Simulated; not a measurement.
System: wurtzite AgI. Method: r²SCAN (PAW).

Settings: plane-wave cutoff 560 eV, 12×12×6 k mesh (along the axes of the cell as run), Fermi–Dirac smearing 0.01 eV, no spin polarisation, scalar-relativistic PAW data made under PBE.

Shape and atoms are relaxed at each volume.

Pressure at four volumes; x = ln(V/35.572 Å³). One pressure is withheld.

```json
[
 {"V (Å³/atom)": "34.149", "x": "-0.0408", "P (GPa)": "?"},
 {"V (Å³/atom)": "34.861", "x": "-0.0202", "P (GPa)": "0.620"},
 {"V (Å³/atom)": "35.572", "x": "0.0000", "P (GPa)": "0.002"},
 {"V (Å³/atom)": "36.995", "x": "0.0392", "P (GPa)": "-1.023"}
]
```

Task: Pass a parabola P(x) through the three rows shown, estimate the bulk modulus and its pressure derivative near zero pressure, and predict the withheld pressure.

Result: Slopes between the rows: (0.002 − (0.620))/(0.0000 − (-0.0202)) = -30.59 and (-1.023 − (0.002))/(0.0392 − (0.0000)) = -26.15 GPa. Their difference over the span 0.0594 is c = 4.44/0.0594 = 74.7 GPa, so P(x) = 0.620 + (-30.59)(x − (-0.0202)) + 74.7 (x − (-0.0202))(x − (0.0000)). At the middle row B = −dP/dx = −[-30.59 + 74.7 × 0.0202] = 29.1 GPa, and B′ = dB/dP = 2c/B = 5.1. At x = -0.0408 the parabola gives 1.313 GPa; the run gives 1.321 GPa. The Birch–Murnaghan fit to the energies at all volumes has B0 = 29.0 GPa and B′ = 5.3.

Note: the bulk modulus comes from volumes at which shape and atoms were relaxed.

Spin–orbit coupling is not included.
